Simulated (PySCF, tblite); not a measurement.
# C6H8: changes of charge, part 2 of 2

tblite 0.8.0 and PySCF 2.14.0. Atoms count from 0. Earlier steps stand in the parts before.

## Step 11: Harmonic vibrations (C6H8+ (doublet), C[C@@H]1[CH][CH+]C=C1): PBE0-D3(BJ)/def2-SVP

Job settings and geometry (Å):

```
{"job": {"xc": "PBE0", "basis": "def2-SVP", "d3": "d3bj", "grid": 2, "kind": "hessian"}, "charge": 1, "multiplicity": 2}
C      1.796066    -0.082091     0.340348
C      0.491915    -0.109901    -0.475998
C     -0.321800     1.135000    -0.396228
C     -1.622486     0.842050     0.029762
C     -1.727690    -0.544055     0.243455
C     -0.494221    -1.139455    -0.045142
H      1.593554     0.100736     1.404766
H      2.323201    -1.040831     0.239883
H      2.458152     0.710208    -0.035180
H      0.760609    -0.294626    -1.538462
H      0.057160     2.133420    -0.632729
H     -2.424886     1.570102     0.166276
H     -2.625367    -1.071065     0.573567
H     -0.271961    -2.207230     0.037740
```

Log:

```text
coarse grid: 11480 points
cycle   1  E = -232.6223071799  dE =  9.473e-01  |g| = 1.684e-01  |ddm| = 2.740e+00
cycle   2  E = -232.6252091541  dE = -2.902e-03  |g| = 1.747e-01  |ddm| = 5.117e-01
cycle   3  E = -232.6410837788  dE = -1.587e-02  |g| = 2.520e-02  |ddm| = 1.863e-01
cycle   4  E = -232.6414622461  dE = -3.785e-04  |g| = 1.621e-02  |ddm| = 4.429e-02
cycle   5  E = -232.6416282814  dE = -1.660e-04  |g| = 4.877e-03  |ddm| = 2.253e-02
cycle   6  E = -232.6416651401  dE = -3.686e-05  |g| = 1.947e-03  |ddm| = 1.090e-02
cycle   7  E = -232.6416736262  dE = -8.486e-06  |g| = 6.253e-04  |ddm| = 7.334e-03
final grid: 110224 points
cycle   8  E = -232.6770444538  dE = -2.552e-05  |g| = 4.066e-03  |ddm| = 1.881e-02
cycle   9  E = -232.6770446412  dE = -1.874e-07  |g| = 4.113e-03  |ddm| = 8.245e-03
cycle  10  E = -232.6770537199  dE = -9.079e-06  |g| = 3.034e-04  |ddm| = 4.250e-03
cycle  11  E = -232.6770537614  dE = -4.146e-08  |g| = 1.260e-04  |ddm| = 4.695e-04
cycle  12  E = -232.6770537697  dE = -8.334e-09  |g| = 3.822e-05  |ddm| = 1.710e-04
cycle  13  E = -232.6770537706  dE = -8.940e-10  |g| = 1.465e-05  |ddm| = 5.815e-05
cycle  14  E = -232.6770537708  dE = -1.654e-10  |g| = 4.961e-06  |ddm| = 2.221e-05
cycle  15  E = -232.6770537708  dE = -3.416e-11  |g| = 2.114e-06  |ddm| = 1.293e-05
converged SCF energy = -232.6770537708

mode    cm-1
  1     127.9
  2     223.0
  3     284.2
  4     453.7
  5     456.4
  6     693.1
  7     793.8
  8     796.4
  9     828.7
 10     902.2
 11     928.8
 12     958.3
 13    1017.6
 14    1021.2
 15    1066.1
 16    1072.6
 17    1091.6
 18    1108.1
 19    1142.3
 20    1233.6
 21    1279.2
 22    1350.4
 23    1386.0
 24    1459.4
 25    1471.6
 26    1477.9
 27    1478.3
 28    1519.2
 29    3017.1
 30    3079.1
 31    3190.1
 32    3190.5
 33    3238.1
 34    3242.7
 35    3256.0
 36    3265.9
ZPE 317.616  H(298)-E 335.210  G(298)-E 240.007 kJ/mol  S 319.31 J/(mol K)
```

Run time: 9.8 min. Hardware: 1 thread of Intel Xeon Platinum 8488C, shared host; peak memory 2 GiB.

Zero-point energy 317.62 kJ/mol (xTB gave 302.71).

## Step 12: Single point (C₆H₈): wB97X-D3(BJ)/ma-def2-TZVP

Geometry: PBE0-D3(BJ)/def2-SVP, that of another charge or spin state.

The job, as its differences from that of step 11:

```diff
@@ -1,2 +1,2 @@
-{"job": {"xc": "PBE0", "basis": "def2-SVP", "d3": "d3bj", "grid": 2, "kind": "hessian"}, "charge": 1, "multiplicity": 2}
+{"job": {"kind": "sp", "xc": "wB97X", "basis": "ma-def2-TZVP", "d3": "d3bj", "grid": 2}, "charge": 0, "multiplicity": 1}
 C      1.796066    -0.082091     0.340348
```

Log:

```text
coarse grid: 11480 points
cycle   1  E = -233.6118409978  dE =  1.054e+00  |g| = 2.484e-01  |ddm| = 2.983e+00
cycle   2  E = -233.6292022645  dE = -1.736e-02  |g| = 1.236e-01  |ddm| = 9.058e-01
cycle   3  E = -233.6328099319  dE = -3.608e-03  |g| = 4.160e-02  |ddm| = 2.637e-01
cycle   4  E = -233.6333234521  dE = -5.135e-04  |g| = 1.083e-02  |ddm| = 1.471e-01
cycle   5  E = -233.6333554476  dE = -3.200e-05  |g| = 4.101e-03  |ddm| = 3.328e-02
cycle   6  E = -233.6333628646  dE = -7.417e-06  |g| = 1.163e-03  |ddm| = 2.421e-02
final grid: 110224 points
cycle   7  E = -233.6135605105  dE = -4.566e-05  |g| = 2.672e-03  |ddm| = 1.132e-01
cycle   8  E = -233.6135616062  dE = -1.096e-06  |g| = 1.917e-03  |ddm| = 1.304e-02
cycle   9  E = -233.6135624735  dE = -8.673e-07  |g| = 3.904e-04  |ddm| = 2.588e-03
cycle  10  E = -233.6135625192  dE = -4.565e-08  |g| = 2.219e-04  |ddm| = 1.321e-03
cycle  11  E = -233.6135625348  dE = -1.561e-08  |g| = 4.373e-05  |ddm| = 5.107e-04
cycle  12  E = -233.6135625372  dE = -2.405e-09  |g| = 1.824e-05  |ddm| = 3.789e-04
converged SCF energy = -233.6135625372
```

Run time: 19 s. Hardware: 1 thread of Intel Xeon Platinum 8488C, shared host; peak memory 1.1 GiB.

## Step 13: Single point (C₆H₈+ (doublet), C[C@@H]1[CH][CH+]C=C1): wB97X-D3(BJ)/ma-def2-TZVP

Geometry: PBE0-D3(BJ)/def2-SVP.

The job, as its differences from that of step 12:

```diff
@@ -1,2 +1,2 @@
-{"job": {"kind": "sp", "xc": "wB97X", "basis": "ma-def2-TZVP", "d3": "d3bj", "grid": 2}, "charge": 0, "multiplicity": 1}
+{"job": {"kind": "sp", "xc": "wB97X", "basis": "ma-def2-TZVP", "d3": "d3bj", "grid": 2}, "charge": 1, "multiplicity": 2}
 C      1.796066    -0.082091     0.340348
```

Log:

```text
final grid: 110224 points
cycle   1  E = -233.3047387845  dE = -2.694e-02  |g| = 1.769e-01  |ddm| = 1.043e+00
cycle   2  E = -233.3127766692  dE = -8.038e-03  |g| = 1.247e-01  |ddm| = 2.783e-01
cycle   3  E = -233.3203274517  dE = -7.551e-03  |g| = 1.082e-02  |ddm| = 1.666e-01
cycle   4  E = -233.3204910524  dE = -1.636e-04  |g| = 6.397e-03  |ddm| = 2.094e-02
cycle   5  E = -233.3206017832  dE = -1.107e-04  |g| = 3.155e-03  |ddm| = 2.202e-02
cycle   6  E = -233.3206306700  dE = -2.889e-05  |g| = 1.258e-03  |ddm| = 1.044e-02
cycle   7  E = -233.3206352729  dE = -4.603e-06  |g| = 5.290e-04  |ddm| = 6.326e-03
cycle   8  E = -233.3206357510  dE = -4.782e-07  |g| = 1.491e-04  |ddm| = 2.118e-03
cycle   9  E = -233.3206358113  dE = -6.031e-08  |g| = 4.989e-05  |ddm| = 9.750e-04
cycle  10  E = -233.3206358165  dE = -5.132e-09  |g| = 2.082e-05  |ddm| = 2.351e-04
converged SCF energy = -233.3206358165
```

It took 32 s on 1 thread of Intel Xeon Platinum 8488C, shared host; peak memory 1.3 GiB.

## Step 14: Single point (C6H8): wB97X-D3(BJ)/ma-def2-TZVP in dichloromethane

Geometry: PBE0-D3(BJ)/def2-SVP.

Job settings and geometry (Å):

```
{"job": {"kind": "sp", "xc": "wB97X", "basis": "ma-def2-TZVP", "d3": "d3bj", "grid": 2, "solvent": "dichloromethane"}, "charge": 0, "multiplicity": 1}
C      1.780033    -0.086491     0.321464
C      0.472082    -0.109026    -0.469941
C     -0.330746     1.156684    -0.385415
C     -1.581733     0.870539     0.031071
C     -1.693050    -0.572540     0.255409
C     -0.508969    -1.154935    -0.025942
H      1.580731     0.097139     1.387929
H      2.312573    -1.045447     0.231995
H      2.449612     0.706796    -0.043991
H      0.713509    -0.293883    -1.537652
H      0.067279     2.142562    -0.631378
H     -2.391678     1.587000     0.180542
H     -2.597499    -1.080682     0.595167
H     -0.268940    -2.217024     0.046600
```

Log:

```text
final grid: 110224 points
cycle   1  E = -233.6258724576  dE = -2.379e-04  |g| = 1.106e-02  |ddm| = 3.653e-01
cycle   2  E = -233.6259008264  dE = -2.837e-05  |g| = 7.739e-03  |ddm| = 8.478e-02
cycle   3  E = -233.6259161489  dE = -1.532e-05  |g| = 1.368e-03  |ddm| = 1.523e-02
cycle   4  E = -233.6259172699  dE = -1.121e-06  |g| = 7.640e-04  |ddm| = 1.504e-02
cycle   5  E = -233.6259174659  dE = -1.961e-07  |g| = 1.301e-04  |ddm| = 3.171e-03
cycle   6  E = -233.6259174735  dE = -7.639e-09  |g| = 4.077e-05  |ddm| = 1.146e-03
converged SCF energy = -233.6259174735
```

Wall time 15 s (1 thread of Intel Xeon Platinum 8488C, shared host); peak memory 1.3 GiB.

## Step 15: Single point (C6H8+ (doublet), C[C@@H]1[CH][CH+]C=C1): wB97X-D3(BJ)/ma-def2-TZVP in dichloromethane

Geometry: PBE0-D3(BJ)/def2-SVP.

Job settings and geometry (Å):

```
{"job": {"kind": "sp", "xc": "wB97X", "basis": "ma-def2-TZVP", "d3": "d3bj", "grid": 2, "solvent": "dichloromethane"}, "charge": 1, "multiplicity": 2}
C      1.796066    -0.082091     0.340348
C      0.491915    -0.109901    -0.475998
C     -0.321800     1.135000    -0.396228
C     -1.622486     0.842050     0.029762
C     -1.727690    -0.544055     0.243455
C     -0.494221    -1.139455    -0.045142
H      1.593554     0.100736     1.404766
H      2.323201    -1.040831     0.239883
H      2.458152     0.710208    -0.035180
H      0.760609    -0.294626    -1.538462
H      0.057160     2.133420    -0.632729
H     -2.424886     1.570102     0.166276
H     -2.625367    -1.071065     0.573567
H     -0.271961    -2.207230     0.037740
```

Log:

```text
final grid: 110224 points
cycle   1  E = -233.4001498584  dE = -3.887e-04  |g| = 6.446e-03  |ddm| = 5.289e-01
cycle   2  E = -233.4001812311  dE = -3.137e-05  |g| = 4.048e-03  |ddm| = 1.156e-01
cycle   3  E = -233.4001901724  dE = -8.941e-06  |g| = 1.147e-03  |ddm| = 1.983e-02
cycle   4  E = -233.4001916978  dE = -1.525e-06  |g| = 2.872e-04  |ddm| = 1.943e-02
cycle   5  E = -233.4001917939  dE = -9.613e-08  |g| = 1.148e-04  |ddm| = 1.750e-03
cycle   6  E = -233.4001918159  dE = -2.193e-08  |g| = 4.651e-05  |ddm| = 5.461e-04
cycle   7  E = -233.4001918237  dE = -7.802e-09  |g| = 1.872e-05  |ddm| = 4.941e-04
converged SCF energy = -233.4001918237
```

It took 25 s on 1 thread of Intel Xeon Platinum 8488C, shared host; peak memory 1.3 GiB.

## Step 16: Changes of charge: wB97X-D3(BJ)/ma-def2-TZVP

This step combines the energies above: geometries from PBE0-D3(BJ)/def2-SVP, zero-point and thermal terms from PBE0-D3(BJ)/def2-SVP.

Job settings and geometry (Å):

```
{"job": {"kind": "rx", "dirs": [1], "geom": {"xc": "PBE0", "basis": "def2-SVP", "d3": "d3bj", "grid": 1}, "hess": 1, "level": {"xc": "wB97X", "basis": "ma-def2-TZVP", "d3": "d3bj", "solvents": ["dichloromethane"]}}, "charge": 0, "multiplicity": 1}
C      1.780033    -0.086491     0.321464
C      0.472082    -0.109026    -0.469941
C     -0.330746     1.156684    -0.385415
C     -1.581733     0.870539     0.031071
C     -1.693050    -0.572540     0.255409
C     -0.508969    -1.154935    -0.025942
H      1.580731     0.097139     1.387929
H      2.312573    -1.045447     0.231995
H      2.449612     0.706796    -0.043991
H      0.713509    -0.293883    -1.537652
H      0.067279     2.142562    -0.631378
H     -2.391678     1.587000     0.180542
H     -2.597499    -1.080682     0.595167
H     -0.268940    -2.217024     0.046600
```

Output (the driver's rows laid out field by field):

```text
ionisation and electron attachment, wB97X-D3(BJ)/ma-def2-TZVP // PBE0-D3(BJ)/def2-SVP

row 1
  change                  oxidation
  charge                  1
  multiplicity            2
  vertical_ev             8.3792
  vertical_s2             0.769
  formula                 C6H8
  smiles                  C[C@@H]1[CH][CH+]C=C1
  kept                    yes
  pieces                  1
  point_group             Cs
  adiabatic_electronic_ev 8.2166
  adiabatic_ev            8.204
  free_energy_ev          8.1784
  s2                      0.773
  bonds_moved             3 4 1.465 1.406; 4 5 1.349 1.4; 2 3 1.349 1.4; 1 5 1.501 1.489
  spin_on                 5 C 0.468; 2 C 0.468
  charge_moved            2 C 0.212; 5 C 0.212; 4 C 0.097; 3 C 0.097
  vertical_back_ev        7.9709
  relaxation_parent_ev    0.2456
  relaxation_ion_ev       0.1626
  reorganisation_ev       0.4082
  solution                solvent dichloromethane, absolute_potential_v 6.1041, solvation_parent_kj -8.74, solvation_ion_kj -208.87
```

Wall time 18 min (1 thread of Intel Xeon Platinum 8488C, shared host); peak memory 1.3 GiB.

Energy taken up on oxidation, or given off on reduction (eV; adiabatic with zero-point energy):

```csv
change,product,vertical,adiabatic,free energy,reorganisation,⟨S²⟩
oxidation (multiplicity 2),C[C@@H]1[CH][CH+]C=C1,8.38,8.20,8.18,0.41,0.77
```

On oxidation to multiplicity 2 charge changes most on C2 (+0.21 e), C5 (+0.21 e), C4 (+0.10 e); the spin sits on C5 (0.47), C2 (0.47); the bond C3–C4 goes from 1.465 to 1.406 Å; the absolute potential is 6.10 V in dichloromethane.

## Step 17: Single point (C₆H₈): PBE0-D3(BJ)/jun-cc-pV(T+d)Z

Geometry: PBE0-D3(BJ)/def2-SVP.

The job, as its differences from that of step 16:

```diff
@@ -1,2 +1,2 @@
-{"job": {"kind": "rx", "dirs": [1], "geom": {"xc": "PBE0", "basis": "def2-SVP", "d3": "d3bj", "grid": 1}, "hess": 1, "level": {"xc": "wB97X", "basis": "ma-def2-TZVP", "d3": "d3bj", "solvents": ["dichloromethane"]}}, "charge": 0, "multiplicity": 1}
+{"job": {"kind": "sp", "xc": "PBE0", "basis": "jun-cc-pV(T+d)Z", "d3": "d3bj", "grid": 1, "scf": {"level_shift": 0.3, "max_cycle": 100}}, "charge": 0, "multiplicity": 1}
 C      1.780033    -0.086491     0.321464
```

Log:

```text
final grid: 50856 points
cycle   1  E = -233.1925470265  dE =  7.335e-01  |g| = 2.697e-01  |ddm| = 3.040e+00
cycle   2  E = -233.2136611052  dE = -2.111e-02  |g| = 1.103e-01  |ddm| = 3.506e-01
cycle   3  E = -233.2170293751  dE = -3.368e-03  |g| = 2.453e-02  |ddm| = 1.153e-01
cycle   4  E = -233.2173089082  dE = -2.795e-04  |g| = 7.995e-03  |ddm| = 4.721e-02
cycle   5  E = -233.2173536693  dE = -4.476e-05  |g| = 3.816e-03  |ddm| = 1.888e-02
cycle   6  E = -233.2173642893  dE = -1.062e-05  |g| = 1.659e-03  |ddm| = 8.516e-03
cycle   7  E = -233.2173667982  dE = -2.509e-06  |g| = 7.709e-04  |ddm| = 4.552e-03
cycle   8  E = -233.2173674020  dE = -6.038e-07  |g| = 3.594e-04  |ddm| = 2.711e-03
cycle   9  E = -233.2173675528  dE = -1.508e-07  |g| = 1.770e-04  |ddm| = 1.822e-03
cycle  10  E = -233.2173675903  dE = -3.756e-08  |g| = 8.315e-05  |ddm| = 1.206e-03
cycle  11  E = -233.2173675994  dE = -9.030e-09  |g| = 4.142e-05  |ddm| = 7.669e-04
level shift removed, Fock matrix diagonalised once more
converged SCF energy = -233.2173675994
```

It took 17 s on 1 thread of Intel Xeon Platinum 8488C, shared host; peak memory 1.3 GiB.

## Step 18: Single point (C₆H₈+ (doublet)): PBE0-D3(BJ)/jun-cc-pV(T+d)Z

Geometry: PBE0-D3(BJ)/def2-SVP, that of another charge or spin state.

The job, as its differences from that of step 17:

```diff
@@ -1,2 +1,2 @@
-{"job": {"kind": "sp", "xc": "PBE0", "basis": "jun-cc-pV(T+d)Z", "d3": "d3bj", "grid": 1, "scf": {"level_shift": 0.3, "max_cycle": 100}}, "charge": 0, "multiplicity": 1}
+{"job": {"kind": "sp", "xc": "PBE0", "basis": "jun-cc-pV(T+d)Z", "d3": "d3bj", "grid": 1, "scf": {"level_shift": 0.3, "max_cycle": 100}}, "charge": 1, "multiplicity": 2}
 C      1.780033    -0.086491     0.321464
```

Log:

```text
final grid: 50856 points
cycle   1  E = -232.8690596765  dE =  1.057e+00  |g| = 2.412e-01  |ddm| = 2.142e+00
cycle   2  E = -232.9068987903  dE = -3.784e-02  |g| = 1.068e-01  |ddm| = 2.861e-01
cycle   3  E = -232.9128870707  dE = -5.988e-03  |g| = 2.261e-02  |ddm| = 1.292e-01
cycle   4  E = -232.9133576949  dE = -4.706e-04  |g| = 1.018e-02  |ddm| = 4.450e-02
cycle   5  E = -232.9135011214  dE = -1.434e-04  |g| = 5.405e-03  |ddm| = 1.647e-02
cycle   6  E = -232.9135661397  dE = -6.502e-05  |g| = 3.436e-03  |ddm| = 9.080e-03
cycle   7  E = -232.9136017657  dE = -3.563e-05  |g| = 2.031e-03  |ddm| = 6.575e-03
cycle   8  E = -232.9136164314  dE = -1.467e-05  |g| = 1.197e-03  |ddm| = 4.149e-03
cycle   9  E = -232.9136215702  dE = -5.139e-06  |g| = 7.146e-04  |ddm| = 2.346e-03
cycle  10  E = -232.9136235044  dE = -1.934e-06  |g| = 4.232e-04  |ddm| = 1.527e-03
cycle  11  E = -232.9136241206  dE = -6.162e-07  |g| = 2.377e-04  |ddm| = 8.481e-04
cycle  12  E = -232.9136243065  dE = -1.859e-07  |g| = 1.407e-04  |ddm| = 4.443e-04
cycle  13  E = -232.9136243664  dE = -5.985e-08  |g| = 7.948e-05  |ddm| = 2.419e-04
cycle  14  E = -232.9136243869  dE = -2.050e-08  |g| = 4.643e-05  |ddm| = 1.341e-04
cycle  15  E = -232.9136243942  dE = -7.364e-09  |g| = 3.058e-05  |ddm| = 7.499e-05
level shift removed, Fock matrix diagonalised once more
converged SCF energy = -232.9136243942
```

Wall time 42 s (1 thread of Intel Xeon Platinum 8488C, shared host); peak memory 1.4 GiB.

## Step 19: Single point (C6H8): PBE0-D3(BJ)/jun-cc-pV(T+d)Z

Geometry: PBE0-D3(BJ)/def2-SVP, that of another charge or spin state.

Job settings and geometry (Å):

```
{"job": {"kind": "sp", "xc": "PBE0", "basis": "jun-cc-pV(T+d)Z", "d3": "d3bj", "grid": 1, "scf": {"level_shift": 0.3, "max_cycle": 100}}, "charge": 0, "multiplicity": 1}
C      1.796066    -0.082091     0.340348
C      0.491915    -0.109901    -0.475998
C     -0.321800     1.135000    -0.396228
C     -1.622486     0.842050     0.029762
C     -1.727690    -0.544055     0.243455
C     -0.494221    -1.139455    -0.045142
H      1.593554     0.100736     1.404766
H      2.323201    -1.040831     0.239883
H      2.458152     0.710208    -0.035180
H      0.760609    -0.294626    -1.538462
H      0.057160     2.133420    -0.632729
H     -2.424886     1.570102     0.166276
H     -2.625367    -1.071065     0.573567
H     -0.271961    -2.207230     0.037740
```

Log:

```text
final grid: 50856 points
cycle   1  E = -233.1851563647  dE =  6.937e-01  |g| = 2.611e-01  |ddm| = 3.007e+00
cycle   2  E = -233.2058576755  dE = -2.070e-02  |g| = 1.079e-01  |ddm| = 3.417e-01
cycle   3  E = -233.2091559581  dE = -3.298e-03  |g| = 2.657e-02  |ddm| = 1.162e-01
cycle   4  E = -233.2094714116  dE = -3.155e-04  |g| = 9.236e-03  |ddm| = 4.821e-02
cycle   5  E = -233.2095257640  dE = -5.435e-05  |g| = 4.577e-03  |ddm| = 1.963e-02
cycle   6  E = -233.2095399659  dE = -1.420e-05  |g| = 1.791e-03  |ddm| = 9.783e-03
cycle   7  E = -233.2095432757  dE = -3.310e-06  |g| = 8.989e-04  |ddm| = 5.648e-03
cycle   8  E = -233.2095441354  dE = -8.597e-07  |g| = 4.235e-04  |ddm| = 3.630e-03
cycle   9  E = -233.2095443596  dE = -2.242e-07  |g| = 2.184e-04  |ddm| = 2.528e-03
cycle  10  E = -233.2095444186  dE = -5.901e-08  |g| = 1.052e-04  |ddm| = 1.698e-03
cycle  11  E = -233.2095444335  dE = -1.486e-08  |g| = 5.467e-05  |ddm| = 1.096e-03
cycle  12  E = -233.2095444373  dE = -3.822e-09  |g| = 2.888e-05  |ddm| = 6.643e-04
level shift removed, Fock matrix diagonalised once more
converged SCF energy = -233.2095444373
```

It took 18 s on 1 thread of Intel Xeon Platinum 8488C, shared host; peak memory 1.3 GiB.

## Step 20: Single point (C₆H₈+ (doublet), C[C@@H]1[CH][CH+]C=C1): PBE0-D3(BJ)/jun-cc-pV(T+d)Z

Geometry: PBE0-D3(BJ)/def2-SVP.

The job, as its differences from that of step 19:

```diff
@@ -1,2 +1,2 @@
-{"job": {"kind": "sp", "xc": "PBE0", "basis": "jun-cc-pV(T+d)Z", "d3": "d3bj", "grid": 1, "scf": {"level_shift": 0.3, "max_cycle": 100}}, "charge": 0, "multiplicity": 1}
+{"job": {"kind": "sp", "xc": "PBE0", "basis": "jun-cc-pV(T+d)Z", "d3": "d3bj", "grid": 1, "scf": {"level_shift": 0.3, "max_cycle": 100}}, "charge": 1, "multiplicity": 2}
 C      1.796066    -0.082091     0.340348
```

Log:

```text
final grid: 50856 points
cycle   1  E = -232.8733374912  dE =  1.006e+00  |g| = 2.465e-01  |ddm| = 2.117e+00
cycle   2  E = -232.9119747187  dE = -3.864e-02  |g| = 1.152e-01  |ddm| = 2.880e-01
cycle   3  E = -232.9188377799  dE = -6.863e-03  |g| = 2.368e-02  |ddm| = 1.297e-01
cycle   4  E = -232.9193803199  dE = -5.425e-04  |g| = 1.167e-02  |ddm| = 4.666e-02
cycle   5  E = -232.9195625602  dE = -1.822e-04  |g| = 5.988e-03  |ddm| = 1.733e-02
cycle   6  E = -232.9196477996  dE = -8.524e-05  |g| = 3.887e-03  |ddm| = 1.002e-02
cycle   7  E = -232.9196953336  dE = -4.753e-05  |g| = 2.309e-03  |ddm| = 7.484e-03
cycle   8  E = -232.9197145071  dE = -1.917e-05  |g| = 1.365e-03  |ddm| = 4.649e-03
cycle   9  E = -232.9197213149  dE = -6.808e-06  |g| = 8.287e-04  |ddm| = 2.658e-03
cycle  10  E = -232.9197239246  dE = -2.610e-06  |g| = 4.928e-04  |ddm| = 1.750e-03
cycle  11  E = -232.9197247586  dE = -8.340e-07  |g| = 2.754e-04  |ddm| = 9.791e-04
cycle  12  E = -232.9197250054  dE = -2.468e-07  |g| = 1.609e-04  |ddm| = 5.126e-04
cycle  13  E = -232.9197250809  dE = -7.551e-08  |g| = 8.779e-05  |ddm| = 2.794e-04
cycle  14  E = -232.9197251039  dE = -2.292e-08  |g| = 4.747e-05  |ddm| = 1.492e-04
cycle  15  E = -232.9197251107  dE = -6.839e-09  |g| = 2.795e-05  |ddm| = 7.853e-05
level shift removed, Fock matrix diagonalised once more
converged SCF energy = -232.9197251107
```

It took 41 s on 1 thread of Intel Xeon Platinum 8488C, shared host; peak memory 1.4 GiB.

## Step 21: Summary of results

What follows sums up all 2 parts.

| quantity | value |
| --- | --- |
| strongest single infrared mode (GFN2-xTB) | 3138 cm⁻¹, 93 km/mol |
| zero-point energy (GFN2-xTB) | 74.5 kcal/mol |
| point group | Cs |
| rotational constants (main isotopes) | 7.08, 3.55, 2.62 GHz |
| ionisation energy (wB97X-D3(BJ)/ma-def2-TZVP) | vertical 8.38 eV, adiabatic 8.20 eV |

**Reading.** All 36 modes are real, so the xTB geometry is a minimum. Unscaled tight-binding wavenumbers are off by several per cent, some by more. Its intensities can rank the bands wrongly. Over 3 steps the energy fell by 0.050 eV; of the close pairs, C5–H13 changed most, 1.075 to 1.091 Å (PBE0/def2-SVP). At wB97X-D3(BJ)/ma-def2-TZVP, relaxation with the zero-point term after oxidation moves the energy taken up from 8.38 eV (vertical) to 8.20 eV (adiabatic, with zero-point energy).
